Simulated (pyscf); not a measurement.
Thermochemistry of product channels of `[O]=[Hf]([OH])[OH]` + `[H]` [doublet] on the doublet surface, in kcal/mol, from ωB97M-D3(BJ)/def2-TZVP energies (ideal gas, 1 atm, RRHO with modes under 100 cm⁻¹ raised to 100, one conformer, R ln 2 for chiral ones without a mode under 150 cm⁻¹). PySCF, gas phase, ωB97X-D3(BJ)/def2-SVP geometries.

| products | ΔE | ΔH(298 K) | ΔG(298 K) | ΔG(900 K) |
|---|---|---|---|---|
| `[O][HfH]([OH])[OH]` [doublet] | -28.5 | -26.1 | -19.2 | -5.0 |
| `[OH][Hf][OH]` [singlet] + `[OH]` [doublet] | +47.4 | +51.0 | +49.1 | +46.6 |
| `[OH][Hf]([OH])[OH]` [doublet] | -74.5 | -69.2 | -61.9 | -47.1 |

The channel to [O–HfH(OH)–OH]• turns unfavourable between 298 and 1200 K (ΔG from -19.2 kcal/mol to +2.1 kcal/mol).

These are energies of the channels, which say nothing of barriers. The other spin state of HO–Hf–OH [singlet] is not in these data. Left out: orbital degeneracy and the spin-orbit lowering of OH. Open-shell species with a d-block atom are single-reference here; other states, and whether the spin sits on metal or ligand, were not checked. Elements past Kr carry the def2 core potentials, without spin-orbit coupling.
